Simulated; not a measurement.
Job for the program: R-CCSD(T)/aug-cc-pV(D+d)Z on CH4S (SMILES CS) with ghost functions, monomers drawn apart or pushed together. Files ending in .json are basis or fitting sets from the Basis Set Exchange.

Input:
```yaml
crystal:
  periodic: [false, false, false]
  atoms:
    - {symbol: C, position_ang: [0.64024922, -1.00171552, 6.45603265]}
    - {symbol: S, position_ang: [-0.49141221, 0.36782224, 6.04776951]}
    - {symbol: H, position_ang: [1.64378290, -0.80996403, 6.08011020]}
    - {symbol: H, position_ang: [0.68057478, -1.06505553, 7.54216577]}
    - {symbol: H, position_ang: [0.27165242, -1.94827097, 6.06453522]}
    - {symbol: H, position_ang: [-0.38768367, 0.25852377, 4.70351354]}
basis:
  gaussian:
    orbitals: aug-cc-pV_D+d_Z.json
    ghost_atoms:
      - {symbol: N, position_ang: [-0.17450556, 0.03282820, 0.74719307]}
      - {symbol: H, position_ang: [-0.14679783, 0.95387266, 0.32494152]}
      - {symbol: H, position_ang: [0.65866395, -0.46350876, 0.45284551]}
      - {symbol: H, position_ang: [-0.97520889, -0.45671542, 0.36445364]}
magnetization: {spin_polarized: false}
correlation: {method: ccsd_t, electrons: outside_noble_gas}
scf: {lower_state_search: off}
```

Program output:

```
WARN dft: RAYON_NUM_THREADS=1 ignored (pool sized by the plan → 1); use --threads N
Functional definition: HF
these checks for a lower state are left out or cut short: stability, starts, cluster_reference, orbital_swaps, neighbouring_geometries, increment
integrals: 0.31 GiB planned
1265 factors; integrals over basis functions are off by at most 1.2e-3 eV
mean field: 0.29 GiB planned
mean field evaluation 1: about -11910.1299 eV, gradient 2.0e1 eV
mean field evaluation 2: about -11910.1299 eV, gradient 2.0e1 eV
mean field evaluation 4: about -11911.3339 eV, gradient 2.3e0 eV
mean field evaluation 8: about -11911.3575 eV, gradient 9.8e-5 eV
mean field -11911.35751236 eV, -437.7343147710 hartree, gradient 1.2e-6 eV, S^2 0.000000; 0 other end points of the search recorded, 0 dependent functions left out
6 core orbitals not correlated
reference -11911.35751236 eV, -437.7343147710 hartree; 7, 7 occupied and 128, 128 virtual orbitals, 1265 factors
second order -8.26671911 eV of doubles, -0.00000000 eV of singles
coupled cluster: 0.85 GiB planned
cycle   1  -8.96138876 eV  change   -6.9e-1 eV  update   6.4e-2
cycle   2  -9.22748143 eV  change   -2.7e-1 eV  update   2.0e-2
cycle   3  -9.25431149 eV  change   -2.7e-2 eV  update   5.8e-3
cycle   4  -9.25423329 eV  change    7.8e-5 eV  update   1.6e-3
cycle   5  -9.25397384 eV  change    2.6e-4 eV  update   4.1e-4
cycle   6  -9.25392871 eV  change    4.5e-5 eV  update   1.4e-4
cycle   7  -9.25393884 eV  change   -1.0e-5 eV  update   4.4e-5
cycle   8  -9.25394318 eV  change   -4.3e-6 eV  update   1.6e-5
perturbative correction -0.29833184 eV, -0.0109634931 hartree
Total energy: -11920.90978738 eV, -438.0853544033 hartree
Checks for a lower state left out: stability, starts, cluster_reference, orbital_swaps, neighbouring_geometries, increment
```

The run converged.

Cost: very roughly 9 core-seconds.
